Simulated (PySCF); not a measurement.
# PO (Phosphorus monoxide): UCCSD(T)/cc-pVTZ

Aim: the vertical doublet–quartet gap of PO (Phosphorus monoxide) at UCCSD(T)/cc-pVTZ, from 2 runs. The job is set up through a Python script.

The results are computed with PySCF 2.14.0.

4 further runs of the same task are left out: 4 set aside as unsound or not needed.

### 1 Starting point

PO has 2 atoms, charge 0, and is taken as a doublet. As SMILES, `O=[P]`. The shape is that of a PBE0-D4/def2-TZVP optimisation.

Bond lengths: O1–P2 1.474 Å.

### 2 The energy at UCCSD(T)/cc-pVTZ

The input, run.py:

```python
from pyscf import gto, scf, cc

mol = gto.Mole()
mol.atom = 'O 0.000000 -0.000000 -0.009450; P -0.000000 0.000000 1.464540'
mol.basis = 'cc-pvtz'
mol.max_memory = 1860
mol.verbose = 3
mol.charge = 0
mol.spin = 1
mol.build()

mf = scf.UHF(mol)
mf.conv_tol = 1e-10
mf.kernel()
if not mf.converged:
    mf = mf.newton().run(mf.mo_coeff, mf.mo_occ)

mycc = cc.CCSD(mf, frozen=6)
mycc.kernel()
e_t = mycc.ccsd_t()
e_final = mycc.e_tot + e_t
print('Final energy', e_final)
```

Started as:

```
OMP_NUM_THREADS=1 python run.py
```

The log of the run:

```text
converged SCF energy = -415.619507538346  <S^2> = 0.77099957  2S+1 = 2.0208905
E(UCCSD) = -415.9826129308897  E_corr = -0.3631053925440313
UCCSD(T) correction = -0.0185284001169669
Final energy -416.0011413310067
```

It took 13 s on 1 thread of Arm Neoverse V2, shared host; peak memory 0.62 GiB.

### 3 The quartet

The input, run.py:

```python
from pyscf import gto, scf, cc

mol = gto.M(
    atom='''
O      0.000000     0.000000    -0.009450
P      0.000000     0.000000     1.464540
''',
    basis='cc-pvtz',
    spin=3,
    verbose=4,
    max_memory=1860,
)

mf = scf.UHF(mol)
mf.conv_tol = 1e-10
mf.kernel()
if not mf.converged:
    mf = mf.newton().run(mf.mo_coeff, mf.mo_occ)

mycc = cc.CCSD(mf, frozen=6)
mycc.kernel()
e_t = mycc.ccsd_t()
e_final = mycc.e_tot + e_t
print(f'total energy: {e_final:.8f} hartree')
```

Started as:

```
OMP_NUM_THREADS=1 python run.py
```

The log of the run:

```text
PySCF version 2.14.0

[INPUT] num. atoms = 2
[INPUT] num. electrons = 23
[INPUT] charge = 0
[INPUT] spin (= nelec alpha-beta = 2S) = 3
[INPUT] symmetry False subgroup None
[INPUT] Mole.unit = angstrom
[INPUT] Symbol           X                Y                Z      unit          X                Y                Z       unit  Magmom
[INPUT]  1 O      0.000000000000   0.000000000000  -0.009450000000 AA    0.000000000000   0.000000000000  -0.017857911877 Bohr   0.0
[INPUT]  2 P      0.000000000000   0.000000000000   1.464540000000 AA    0.000000000000   0.000000000000   2.767579498471 Bohr   0.0

nuclear repulsion = 43.0812049677406
number of shells = 18
number of NR pGTOs = 101
number of NR cGTOs = 64
basis = cc-pvtz
ecp = {}

******** <class 'pyscf.scf.uhf.UHF'> ********
method = UHF
initial guess = minao
damping factor = 0
level_shift factor = 0
DIIS = <class 'pyscf.scf.diis.CDIIS'>
diis_start_cycle = 1
diis_space = 8
diis_damp = 0
SCF conv_tol = 1e-10
SCF conv_tol_grad = None
SCF max_cycles = 50
direct_scf = True
direct_scf_tol = 1e-13
number electrons alpha = 13  beta = 10
Set gradient conv threshold to 1e-05
init E= -415.581028557577
[... the frontier-level lines of each cycle are left out ...]


cycle= 1 E= -415.407700723517  delta_E= 0.173  |g|= 0.371  |ddm|= 1.16
cycle= 2 E= -415.452413728605  delta_E= -0.0447  |g|= 0.309  |ddm|= 0.455
cycle= 3 E= -415.489833172813  delta_E= -0.0374  |g|= 0.0581  |ddm|= 0.139
cycle= 4 E= -415.492863209742  delta_E= -0.00303  |g|= 0.0196  |ddm|= 0.069
cycle= 5 E= -415.493328980914  delta_E= -0.000466  |g|= 0.00622  |ddm|= 0.0303
cycle= 6 E= -415.493395584433  delta_E= -6.66e-05  |g|= 0.00291  |ddm|= 0.00916
cycle= 7 E= -415.493421057979  delta_E= -2.55e-05  |g|= 0.00179  |ddm|= 0.0056
cycle= 8 E= -415.493436661333  delta_E= -1.56e-05  |g|= 0.00128  |ddm|= 0.00505
cycle= 9 E= -415.493448521913  delta_E= -1.19e-05  |g|= 0.000919  |ddm|= 0.00573
cycle= 10 E= -415.493455457858  delta_E= -6.94e-06  |g|= 0.000564  |ddm|= 0.00525
cycle= 11 E= -415.493458773721  delta_E= -3.32e-06  |g|= 0.000126  |ddm|= 0.00572
cycle= 12 E= -415.493458876553  delta_E= -1.03e-07  |g|= 4.17e-05  |ddm|= 0.000964
cycle= 13 E= -415.493458879864  delta_E= -3.31e-09  |g|= 9.49e-06  |ddm|= 0.000228
cycle= 14 E= -415.493458880092  delta_E= -2.28e-10  |g|= 2.5e-06  |ddm|= 4.2e-05
cycle= 15 E= -415.493458880102  delta_E= -1.02e-11  |g|= 7.07e-07  |ddm|= 7.22e-06
Extra cycle  E= -415.493458880103  delta_E= -5.68e-13  |g|= 3.56e-07  |ddm|= 6.35e-07
converged SCF energy = -415.493458880103  <S^2> = 3.7900478  2S+1 = 4.019974

******** <class 'pyscf.cc.uccsd.UCCSD'> ********
CC2 = 0
CCSD nocc = (np.int64(7), np.int64(4)), nmo = (58, 58)
frozen orbitals 6
max_cycle = 50
direct = 0
conv_tol = 1e-07
conv_tol_normt = 1e-06
diis_space = 6
diis_start_cycle = 0
diis_start_energy_diff = 1e+09
Init t2, MP2 energy = -0.319382456820469
Init E_corr(UCCSD) = -0.319382456820576
cycle = 1  E_corr(UCCSD) = -0.3171123989794  dE = 0.00227005784  norm(t1,t2) = 0.0946741
cycle = 2  E_corr(UCCSD) = -0.329811140404517  dE = -0.0126987414  norm(t1,t2) = 0.0334012
cycle = 3  E_corr(UCCSD) = -0.329714727362877  dE = 9.64130416e-05  norm(t1,t2) = 0.0227564
cycle = 4  E_corr(UCCSD) = -0.332315064752911  dE = -0.00260033739  norm(t1,t2) = 0.0112423
cycle = 5  E_corr(UCCSD) = -0.332556741989521  dE = -0.000241677237  norm(t1,t2) = 0.00315995
cycle = 6  E_corr(UCCSD) = -0.332318398154183  dE = 0.000238343835  norm(t1,t2) = 0.00138045
cycle = 7  E_corr(UCCSD) = -0.332355779375803  dE = -3.73812216e-05  norm(t1,t2) = 0.000520654
cycle = 8  E_corr(UCCSD) = -0.332364696701728  dE = -8.91732592e-06  norm(t1,t2) = 0.000200469
cycle = 9  E_corr(UCCSD) = -0.332361065428499  dE = 3.63127323e-06  norm(t1,t2) = 0.000113196
cycle = 10  E_corr(UCCSD) = -0.332361806720822  dE = -7.41292323e-07  norm(t1,t2) = 7.14691e-05
cycle = 11  E_corr(UCCSD) = -0.332362674277837  dE = -8.67557015e-07  norm(t1,t2) = 2.68263e-05
cycle = 12  E_corr(UCCSD) = -0.332362824985487  dE = -1.5070765e-07  norm(t1,t2) = 1.23022e-05
cycle = 13  E_corr(UCCSD) = -0.332362384807131  dE = 4.40178356e-07  norm(t1,t2) = 5.15591e-06
cycle = 14  E_corr(UCCSD) = -0.332362260792213  dE = 1.24014918e-07  norm(t1,t2) = 2.12235e-06
cycle = 15  E_corr(UCCSD) = -0.332362162378482  dE = 9.84137306e-08  norm(t1,t2) = 9.28638e-07
UCCSD converged
E(UCCSD) = -415.8258210424816  E_corr = -0.3323621623784823
UCCSD(T) correction = -0.0160442658533166
total energy: -415.84186531 hartree
```

It took 12 s on 1 thread of Arm Neoverse V2, shared host; peak memory 0.61 GiB.

### 4 Outcome

Level: UCCSD(T)/cc-pVTZ, 6 core orbitals frozen.

| quantity | value |
| --- | --- |
| doublet: total energy | -416.00114 Eh |
| doublet: dipole moment (Hartree–Fock density) | 2.59 D |
| doublet: HOMO energy (Hartree–Fock orbitals) (highest over α and β) | -9.14 eV |
| doublet: LUMO energy (Hartree–Fock orbitals) (lowest over α and β) | 0.37 eV |
| doublet: correlation energy (6 core orbitals frozen) | -381.6 mEh |
| doublet: (T) correction | -18.53 mEh |
| doublet: ⟨S²⟩ of the reference determinant | 0.771 |
| doublet: T1 diagnostic | 0.025 |
| quartet: total energy | -415.84187 Eh |
| quartet: dipole moment (Hartree–Fock density) | 2.28 D |
| quartet: HOMO energy (Hartree–Fock orbitals) (highest over α and β) | -9.94 eV |
| quartet: LUMO energy (Hartree–Fock orbitals) (lowest over α and β) | -2.42 eV |
| quartet: correlation energy (6 core orbitals frozen) | -348.4 mEh |
| quartet: (T) correction | -16.04 mEh |
| quartet: ⟨S²⟩ of the reference determinant | 3.790 |
| quartet: T1 diagnostic | 0.026 |
| vertical energy of the quartet above the doublet | 4.334 eV |

**Reading.** At this shape the quartet lies 4.33 eV (100 kcal/mol) above the doublet. The triples (doublet) make up 4.9 % of the correlation energy. The triples (quartet) make up 4.6 % of the correlation energy.
